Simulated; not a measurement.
# Volume per atom (Å³) in related cells

A. V (bcc, Im-3m)
B. Nb (bcc, Im-3m)
C. Ta (bcc, Im-3m)

Computed with an electronic-structure code (plane waves, PAW), the program's default PAW set. Each column's cells are at rest at that level. No structure search was made; lower ones may exist.

```
system    PBE  r2SCAN (own geometry)
------  -----  ---------------------
A       13.48                  13.28
B       18.16                  18.04
C       18.30                  18.07
```

With PBE the value is lowest for A and highest for C. With r2SCAN (own geometry) the value is lowest for A and highest for C.

The program is a code for electronic structure.
